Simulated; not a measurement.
Program: an electronic-structure code.

input.yaml

```yaml
crystal:
  periodic: [false, false, false]
  atoms:
    - { symbol: "N", position_ang: [-0.186382, 1.273595, -0.660379] }
    - { symbol: C, position_ang: [0.472756, 0.05937, -0.238434] }
    - { symbol: C, position_ang: [-0.255573, -1.17586, 0.231993] }
    - { symbol: C, position_ang: [0.315299, -0.446261, 1.154489] }
    - { symbol: H, position_ang: [-0.290282, 1.293362, -1.675956] }
    - { symbol: H, position_ang: [-1.124498, 1.330675, -0.262348] }
    - { symbol: H, position_ang: [1.446724, -0.043326, -0.744923] }
    - { symbol: H, position_ang: [-0.879983, -2.033407, -0.015621] }
    - { symbol: H, position_ang: [0.501939, -0.258168, 2.211188] }
basis:
  gaussian: { orbitals: def2-SVP }
hamiltonian:
  xc: b3lyp
  dispersion: d4
neb:
  order_check: false
  images: 5
  f_tol: 0.03
  max_iterations: 8
  spring: 50.0
  final_atoms:
    - { symbol: "N", position_ang: [-0.39651116, 0.98454228, -0.98197481] }
    - { symbol: C, position_ang: [0.40174266, -0.03890852, -0.34789469] }
    - { symbol: C, position_ang: [-0.24531108, -1.21942286, 0.29092058] }
    - { symbol: C, position_ang: [0.32139803, -0.3817797, 1.11951163] }
    - { symbol: H, position_ang: [0.12242523, 1.86152091, -1.04400603] }
    - { symbol: H, position_ang: [-1.2392896, 1.17221839, -0.43802308] }
    - { symbol: H, position_ang: [1.35524455, -0.16880154, -0.88595435] }
    - { symbol: H, position_ang: [-0.8467367, -2.11476288, 0.1375004] }
    - { symbol: H, position_ang: [0.52703809, -0.09462607, 2.14992935] }
  initial_path: idpp
  optimiser: cg
```

Command:

```bash
$ dft run input.yaml --threads 1 --pin off --max-ram 2048MiB --backend cpu --events-out ev --progress --plain --runs-dir out
```

Question: What does the program answer?

Answer: The program refused the input.

```
Error: YAML parse error: error: line 35 column 14: unknown variant `cg`, expected one of quadratic_models, fire, lbfgs
  --> <input>:35:14
   |
33 |     - { symbol: H, position_ang: [0.52703809, -0.09462607, 2.14992935] }
34 |   initial_path: idpp
35 |   optimiser: cg
   |              ^ unknown variant `cg`, expected one of quadratic_models, fire, lbfgs
```

The B3LYP-D4/def2-SVP path search behind this (9 atoms in its input) lasted 0.03 s of wall time on one thread of Arm Neoverse N1. The host was shared with other jobs. The program was a development build.
